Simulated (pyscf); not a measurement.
PySCF, gas phase, ωB97X-D3(BJ)/def2-SVP geometries.

**Question.** For the elementary gas-phase step HO–PH–OH + gallane (GaH₃) → HO–PH–O–GaH₂ + hydrogen (H₂) (singlet surface; H–O, Ga–H broken, Ga–O, H–H formed), what barrier and reaction energy does ωB97M-D3(BJ)/def2-TZVP give, measured from the separated reactants?

**Answer.** ΔE‡ = 8.6 kcal/mol, ΔE = -18.6 kcal/mol. Zero-point energy shifts the barrier by -0.5 kcal/mol. It is a four-centre exchange, with an imaginary mode of 1341i cm⁻¹. On the reactant side the descent ends in an adduct with a Ga–O contact (not fully relaxed), 15.0 kcal/mol under the separated species and 21.0 kcal/mol under the saddle at ωB97X-D3(BJ)/def2-TZVP. On the product side the descent ends in a weakly bound pair of the two products, 1.6 kcal/mol under the separated species and 30.7 kcal/mol under the saddle at ωB97X-D3(BJ)/def2-TZVP. What is counted as formed (Ga–O) is already present as a longer contact in the reactant adduct; forming that adduct is a step of its own. At the saddle there is also a short Ga–H contact that neither side keeps. At ωB97X-D3(BJ)/def2-TZVP the barrier from the zero used here is 6.0 kcal/mol. HO–PH–O–GaH₂ is closed into a four-membered Ga–O–P–O ring by a dative Ga–O contact from the OH oxygen. One saddle was located; it need not be the lowest between these sides. Elements up to Kr have no core potential and no relativistic terms here.
